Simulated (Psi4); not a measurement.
# AlO (SMILES [O]=[Al]) at UCCSD/def2-TZVPPD

What is the vertical doublet–quartet gap of AlO at UCCSD/def2-TZVPPD? 

The calculation is run with Psi4 1.11.

2 further runs of the same task are left out: 2 that didn't finish.

### 1 Starting point

AlO: 2 atoms, total charge 0, spin state doublet. SMILES: `[O]=[Al]`. The shape is that of a PBE0-D4/def2-TZVP optimisation.

Bond lengths: O1–Al2 1.620 Å.

### 2 The energy at UCCSD/def2-TZVPPD

input.inp reads:

```
memory 2.2 GB

molecule {
  0 2
  O
  Al 1 1.61989
  symmetry c1
}

set {
  basis           def2-TZVPPD
  reference       uhf
  puream          true
  e_convergence   1e-09
  d_convergence   1e-08
  scf_type        pk
  num_frozen_docc 6
  maxiter         100
}

energy("ccsd")
```

Started as:

```console
psi4 -i input.inp -o input.out -n 1
```

input.out:

```text
[...]
  Running in c1 symmetry.
[...]
  Nuclear repulsion =   33.974177203192809
[...]
  Multiplicity = 2
[...]
  Nalpha       = 11
  Nbeta        = 10
[...]
    Number of basis functions: 88
[...]
   @UHF iter   1:  -316.49462134940359   -7.44934e-01   8.68894e-03 DIIS/ADIIS
[...]
   @UHF iter  85:  -316.77841203664894   -6.82121e-13   4.64650e-09 DIIS
[...]
   @S^2 Observed:                8.099957884E-01
[...]
    Orbital Energies [Eh]
    ---------------------
    Alpha Occupied:
       1A    -58.493414     2A    -20.577732     3A     -4.907883
       4A     -3.225008     5A     -3.215899     6A     -3.215899
       7A     -1.310659     8A     -0.663325     9A     -0.522275
      10A     -0.522275    11A     -0.354754
    Alpha Virtual:
      12A      0.043829    13A      0.043829    14A      0.062123
      15A      0.082978    16A      0.115969    17A      0.118690
      18A      0.118690    19A      0.138109    20A      0.138109
      21A      0.175727    22A      0.175727    23A      0.205615
      24A      0.317741    25A      0.339674    26A      0.339674
[...]
  @UHF Final Energy:  -316.77841203664894
   => Energetics <=
    Nuclear Repulsion Energy =             33.9741772031928093
    One-Electron Energy =                -508.4414419497251174
    Two-Electron Energy =                 157.6888527098833777
    Total Energy =                       -316.7784120366488878
  UHF NO Occupations:
  HONO-2 :    9  A 1.9972708
  HONO-1 :   10  A 1.9764503
[...]
 Multipole Moments:
 ------------------------------------------------------------------------------------
     Multipole            Electronic (a.u.)      Nuclear  (a.u.)        Total (a.u.)
 ------------------------------------------------------------------------------------
 L = 1.  Multiply by 2.5417464519 to convert [e a0] to [Debye]
 Dipole X            :         -0.0000017            0.0000000           -0.0000017
 Dipole Y            :          0.0000010            0.0000000            0.0000010
 Dipole Z            :          1.4730236           -0.5640171            0.9090065
 Magnitude           :                                                    0.9090065
[...]
      * MP2 total energy                      = -317.042286781341659
[...]
      * CCSD total energy                     = -317.072534435268551
[...]
```

Wall time 2.8 min (1 thread of Intel Xeon at 2.50GHz (Skylake/Cascade Lake), shared host); peak memory 0.78 GiB.

### 3 The quartet, same level

job.py reads:

```python
import psi4

psi4.set_memory('2200 MB')
psi4.set_num_threads(1)
psi4.set_output_file('output.dat', False)

m = psi4.geometry("""
0 4
O      0.000000     0.000000    -0.024920
Al     0.000000     0.000000     1.594970
symmetry c1
""")

options = {'reference': 'uhf', 'puream': True, 'e_convergence': 1e-09, 'd_convergence': 1e-08, 'scf_type': 'pk', 'num_frozen_docc': 6, 'maxiter': 100}
psi4.set_options(options)

energy_value = psi4.energy('ccsd/def2-TZVPPD')
print('E =', round(energy_value, 9))
```

Started as:

```console
python job.py
```

output.dat:

```text
[...]
  Running in c1 symmetry.
[...]
  Nuclear repulsion =   33.974177203192809
[...]
  Multiplicity = 4
[...]
  Nalpha       = 12
  Nbeta        = 9
[...]
    Number of basis functions: 88
[...]
   @UHF iter   1:  -316.66445118819638   -9.14764e-01   3.33676e-03 ADIIS/DIIS
[...]
   @UHF iter  15:  -316.70661950668909    3.92049e-10   7.17483e-09 DIIS
[...]
   @S^2 Observed:                3.758587475E+00
[...]
    Orbital Energies [Eh]
    ---------------------
    Alpha Occupied:
       1A    -58.522846     2A    -20.613240     3A     -4.941524
       4A     -3.256292     5A     -3.254285     6A     -3.251303
       7A     -1.367610     8A     -0.657381     9A     -0.639821
      10A     -0.581305    11A     -0.431188    12A     -0.229550
    Alpha Virtual:
      13A      0.009374    14A      0.053085    15A      0.072371
      16A      0.107727    17A      0.108420    18A      0.111051
      19A      0.124532    20A      0.129502    21A      0.158123
      22A      0.158503    23A      0.187358    24A      0.302777
      25A      0.306359    26A      0.312271    27A      0.313384
[...]
  @UHF Final Energy:  -316.70661950668909
   => Energetics <=
    Nuclear Repulsion Energy =             33.9741772031928093
    One-Electron Energy =                -507.6318729129007465
    Two-Electron Energy =                 156.9510762030188573
    Total Energy =                       -316.7066195066890941
  UHF NO Occupations:
  HONO-2 :   10  A 1.0000000
  HONO-1 :   11  A 1.0000000
[...]
 Multipole Moments:
 ------------------------------------------------------------------------------------
     Multipole            Electronic (a.u.)      Nuclear  (a.u.)        Total (a.u.)
 ------------------------------------------------------------------------------------
 L = 1.  Multiply by 2.5417464519 to convert [e a0] to [Debye]
 Dipole X            :          0.0000000            0.0000000            0.0000000
 Dipole Y            :          0.0000000            0.0000000            0.0000000
 Dipole Z            :          1.0321843           -0.5640171            0.4681672
 Magnitude           :                                                    0.4681672
[...]
      * MP2 total energy                      = -316.917161245473551
[...]
      * CCSD total energy                     = -316.932981955712535
```

The script printed:

```text
E = -316.932981956
```

Run time: 2 min. Hardware: 1 thread of Intel Xeon at 2.50GHz (Skylake/Cascade Lake), shared host; peak memory 0.82 GiB.

### 4 Results

Level: UCCSD/def2-TZVPPD, 6 core orbitals frozen.

| quantity | value |
| --- | --- |
| doublet: total energy | -317.07253 Eh |
| doublet: HOMO energy (Hartree–Fock orbitals) (highest over α and β) | -9.65 eV |
| doublet: LUMO energy (Hartree–Fock orbitals) (lowest over α and β) | 0.18 eV |
| doublet: correlation energy (6 core orbitals frozen) | -294.1 mEh |
| doublet: ⟨S²⟩ of the reference determinant | 0.810 |
| doublet: T1 diagnostic | 0.145 |
| quartet: total energy | -316.93298 Eh |
| quartet: HOMO energy (Hartree–Fock orbitals) (highest over α and β) | -6.25 eV |
| quartet: LUMO energy (Hartree–Fock orbitals) (lowest over α and β) | -0.56 eV |
| quartet: correlation energy (6 core orbitals frozen) | -226.4 mEh |
| quartet: ⟨S²⟩ of the reference determinant | 3.759 |
| quartet: T1 diagnostic | 0.025 |
| vertical energy of the quartet above the doublet | 3.797 eV |

At this shape the quartet lies 3.80 eV (88 kcal/mol) above the doublet. The T1 diagnostic (doublet) of 0.145 is above the customary mark for such species, so a single reference may not serve.
